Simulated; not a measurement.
Spinel ZnGa2O4, treated with LDA (PAW).

Settings: plane-wave cutoff 520 eV, 8×8×8 k mesh, Fermi–Dirac smearing 0.01 eV, scalar-relativistic PAW data made under PBE.

Cell (relaxed at this level):

```yaml
crystal:
  lattice:
    - [0.00000, 4.12339, 4.12339]
    - [4.12339, 0.00000, 4.12339]
    - [4.12339, 4.12339, 0.00000]
  atoms:
    - { symbol: Zn, position: [0.00000, 0.00000, 0.00000] }
    - { symbol: Zn, position: [0.25000, 0.25000, 0.25000] }
    - { symbol: Ga, position: [0.62500, 0.12500, 0.62500] }
    - { symbol: Ga, position: [0.12500, 0.62500, 0.62500] }
    - { symbol: Ga, position: [0.62500, 0.62500, 0.12500] }
    - { symbol: Ga, position: [0.62500, 0.62500, 0.62500] }
    - { symbol: O, position: [0.38613, 0.84160, 0.38613] }
    - { symbol: O, position: [0.40840, 0.86387, 0.86387] }
    - { symbol: O, position: [0.38613, 0.38613, 0.84160] }
    - { symbol: O, position: [0.86387, 0.40840, 0.86387] }
    - { symbol: O, position: [0.38613, 0.38613, 0.38613] }
    - { symbol: O, position: [0.86387, 0.86387, 0.86387] }
    - { symbol: O, position: [0.84160, 0.38613, 0.38613] }
    - { symbol: O, position: [0.86387, 0.86387, 0.40840] }
```

### Question
What does this level give for the band gap and smallest direct gap on the k points sampled?

### Answer

- band gap: 2.76 eV (indirect)
- smallest direct gap on the k points sampled: 2.97 eV

Spin–orbit coupling is not included.

Static lattice: no zero-point or thermal effects.

The program is a quantum-chemistry and plane-wave code.
